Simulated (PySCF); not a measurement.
# C4H10P2: the cost of one run

Computed with PySCF 2.14.0, with density-fitted response routines of our own, on a single molecule in the gas phase. Atoms are numbered from 0 throughout.

## 1. The molecule as given

16 atoms, charge 0, multiplicity 1; geometry from: GFN2-xTB, normal-mode sample at 300 K. It lies 1.04 eV above the xTB minimum.

Bonds of the start (Å): C0–C1 1.49, C1–C2 1.39, C2–P3 1.85, P3–C4 1.86, P3–P5 2.08, C0–H6 1.17, C0–H7 1.10, C0–H8 1.17, C1–H9 1.11, C2–H10 1.19, C4–H11 1.09, C4–H12 1.08, C4–H13 1.14, P5–H14 1.44, P5–H15 1.45.

## 2. Shielding tensors: PBE0/pcSseg-1

The job: settings as JSON, then the geometry in Å.

```
{"job": {"kind": "nmr", "xc": "PBE0", "basis": "pcSseg-1"}, "charge": 0, "multiplicity": 1}
C      2.378684     0.485671    -0.006905
C      1.777734    -0.851995    -0.295973
C      0.392686    -0.935095    -0.286141
P     -0.689565     0.292659     0.573457
C     -2.128574    -0.862725     0.778483
P     -1.557579     1.410948    -0.949088
H      1.523292     1.181850     0.386363
H      2.696468     1.037155    -0.899674
H      3.238068     0.308315     0.767797
H      2.303750    -1.784639    -0.571535
H     -0.175098    -1.977587    -0.302611
H     -1.928857    -1.641223     1.509644
H     -3.026954    -0.347577     1.078013
H     -2.228972    -1.462241    -0.188206
H     -0.378975     2.227685    -1.061821
H     -2.280982     2.199020     0.026949
```

Level: GIAO PBE0/pcSseg-1 NMR shielding, non-relativistic, gas phase.

Command:

```console
$ OMP_NUM_THREADS=1 python probes_run.py task.json out
```

The driver reads the jobs from task.json and runs them one after another.

Q: Estimate the wall time and peak memory of this first job on 1 thread of Arm Neoverse V1, shared host.

About 26 s, with a peak of 0.74 GiB.
